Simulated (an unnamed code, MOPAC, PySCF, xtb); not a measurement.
Dimer: CH4O (SMILES CO) (first 6 atoms) with CH5N (SMILES CN); geometry from B3LYP-D3(BJ)/def2-TZVP, rigid monomers moved along the line of their centres of mass till H6···N8 is 2.17 Å.
(charge 0, multiplicity 1):
```xyz
13

C      0.7367     0.2766     0.2620
O      0.5017    -0.9136     0.9811
H     -0.1938     0.7666    -0.0550
H      1.3031     0.0207    -0.6346
H      1.3266     1.0048     0.8358
H      0.0076    -0.6872     1.7961
C      0.4913     0.0726     4.5654
N     -0.7211    -0.2056     3.7872
H      0.9977     0.9381     4.1379
H      1.1696    -0.7761     4.4801
H      0.3100     0.2689     5.6280
H     -1.3625     0.5779     3.8195
H     -1.2141    -1.0089     4.1592
```

Interaction energies are E(AB) − E(A) − E(B) at the monomers' geometry in the complex; basis-set methods are counterpoise corrected. Rows marked so take none.

Frozen-core correlation. Rows in 3-21G, 6-31G* carry no dispersion term and start afresh at each structure (6-31G* with six Cartesian d functions). MP2/6-31G* freezes PySCF's default core. The state that PM6 reach isn't checked.

The values were computed with the unnamed code (Gaussian orbitals); MOPAC for PM6 (differences of heats of formation); PySCF for 3-21G rows, 6-31G* rows, the dispersion terms; xtb for the GFN methods.

| level | interaction energy (kcal/mol) |
|---|---|
| PM6 | -3.68 |
| GFN1-xTB | -5.29 |
| PBE-D3(BJ)/def2-TZVPPD | -7.69 |
| PBE-D4/def2-TZVPPD | -7.68 |
| B3LYP/3-21G (no counterpoise) | -11.99 |
| B3LYP/6-31G* (no counterpoise) | -8.26 |
| B3LYP/def2-TZVPPD | -5.88 |
| MP2/6-31G* | [?] |
| MP2/aug-cc-pVDZ | [?] |

**Question.** Fill in the missing entries.

**Answer.** 
- MP2/6-31G*, interaction energy (kcal/mol): -6.97
- MP2/aug-cc-pVDZ, interaction energy (kcal/mol): -6.58

The unnamed code is a program for electronic structure.
